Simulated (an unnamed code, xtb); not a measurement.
Relaxing a trial structure of C3H5F2

The starting geometry of this gas-phase doublet has its atoms placed at random.

```
atom    x (Å)    y (Å)    z (Å)
   C  -1.0680  -0.4616   0.2687
   C   0.5614  -1.3990   0.9989
   C  -0.1272   1.1263   1.2667
   F   1.0848   0.3041  -1.4449
   F  -0.4943   0.3329  -1.0397
   H   0.2812  -0.4328  -0.0556
   H  -1.0939   1.0471   0.4818
   H  -1.9968  -0.2056   1.0706
   H  -0.3892   0.4626  -2.1609
   H   0.7388   1.0962  -0.8270
```

Problem. One run relaxed it with r2SCAN-D4/def2-SVP. What is a likely outcome?

Solution. It falls apart into C3H3 + FH + FH. Distances that change by over a tenth: C1–H6 (1.39 → 2.33 Å), C1–H8 (1.25 → 1.09 Å), C3–H7 (1.25 → 1.10 Å). Contacts that close: C1–C2 (2.02 → 1.32 Å), C1–C3 (2.10 → 1.45 Å), C2–C3 (2.63 → 1.45 Å), C2–H6 (1.46 → 1.09 Å), F5–H9 (1.13 → 0.95 Å).

The energy falls by 20.51 eV over 33 steps:

```
step  E − E(last) (eV)
   1            20.511
   5             5.804
   8             2.373
  12             0.550
  15             0.307
  19             0.142
  22             0.061
  26             0.010
  29             0.001
  33             0.000
```

Final geometry (Å):

```xyz
10

C    -0.5312   -0.4884    1.2440
C    -1.0556   -0.5679    0.0312
C    -0.7884    0.7597    0.5483
F     1.1637    1.5744   -1.0002
F     0.4714   -0.5343   -2.2008
H    -1.4231   -1.1639   -0.8000
H    -1.4679    1.5971    0.7834
H    -0.1580   -0.9887    2.1356
H     0.8237    0.2791   -1.8650
H     0.4623    1.4031   -0.3181
```

From the same start GFN2-xTB ends elsewhere, in pieces: C3H4 + FH + F.

From so rough a start the end depends on the optimiser's path, so another program may land elsewhere. The end wasn't checked by frequencies. Open shells are spin-unrestricted. Run with the unnamed code, 2.4 min on 2 threads of Arm Neoverse V2 (shared host).
